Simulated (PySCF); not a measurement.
# Frontier orbitals and the lowest excitations

Species: C8H11N.
Structure used (PBE0-D3(BJ)/def2-SVP), in Å, numbered top down from 1:
```
atom  x, y, z in Å
C1    -1.941    0.840   -1.082
N2    -1.201   -0.170   -0.377
C3    -1.853   -1.407   -0.043
C4     0.176   -0.091   -0.320
C5     0.868    1.043   -0.799
C6     2.254    1.123   -0.716
C7     3.006    0.085   -0.169
C8     2.335   -1.046    0.292
C9     0.950   -1.144    0.217
H10   -3.015    0.642   -0.976
H11   -1.705    0.876   -2.164
H12   -1.751    1.844   -0.667
H13   -2.941   -1.268   -0.095
H14   -1.614   -1.726    0.985
H15   -1.581   -2.239   -0.723
H16    0.321    1.875   -1.241
H17    2.754    2.019   -1.094
H18    4.093    0.153   -0.109
H19    2.899   -1.881    0.717
H20    0.467   -2.050    0.581
```

Theory: PySCF 2.14.0, density-fitted response routines, TDDFT wB97X-D/def2-SVPD, vertical, gas phase, core orbitals frozen in the response.

Kohn–Sham orbitals with the atoms that hold most of them (Löwdin shares over 4%, at most four atoms; ? is withheld):

```tsv
orbital	ε (eV)	atoms
LUMO+2	2.27	C1 15%, C3 15%, H10 6%, H13 6%
LUMO+1	2.10	C4 16%, C7 16%, C8 9%, C6 9%
LUMO	1.72	?
HOMO	-7.24	N2 30%, C7 14%, C5 10%, C9 10%
HOMO-1	-8.84	?
HOMO-2	-10.02	N2 21%, C7 16%, C4 14%, C6 9%
HOMO-3	-11.22	C8 12%, C6 12%, C9 12%, C5 11%
```

(1) Which atoms hold the LUMO, and with what shares?

(2) Which atoms hold the HOMO-1, and with what shares?

(3) The HOMO–LUMO gap is 8.95 eV. Where does the response calculation put the lowest singlet, and from which orbitals?

(4) One configuration dominates each of S1, S2 and S7. Which, and how do the shares of the two leading atoms of either orbital change from the occupied to the empty one?

Answers

(1) C6 (bonded to 2 C and H) 19%; C8 (bonded to 2 C and H) 19%; C9 (bonded to 2 C and H) 18%; C5 (bonded to 2 C and H) 18%.

(2) C9 (bonded to 2 C and H) 21%; C5 (bonded to 2 C and H) 21%; C8 (bonded to 2 C and H) 20%; C6 (bonded to 2 C and H) 20%.

(3) S1 is at 4.73 eV (f = 0.047), 4.23 eV below the gap, made of HOMO→LUMO (90%). Without the coupling terms of the response equations the lowest excitation would equal the gap.

(4) 
- S1 (4.73 eV, f 0.047), HOMO→LUMO (90%): N2 30% → at most 18%, C7 14% → at most 18%, C6 at most 10% → 19%, C8 at most 10% → 19%
- S2 (5.45 eV, f 0.251), HOMO→LUMO+1 (88%): N2 30% → at most 10%, C7 14% → 16%, C4 at most 10% → 16%
- S7 (6.74 eV, f 0.542), HOMO-1→LUMO (78%): C9 21% → 18%, C5 21% → 18%, C6 20% → 19%, C8 20% → 19%

Löwdin shares depend on the basis, the more so with diffuse functions.

Timing: the TDDFT wB97X-D/def2-SVPD run behind this (20 atoms in its input) needed 2.7 min on one thread (processor not recorded).
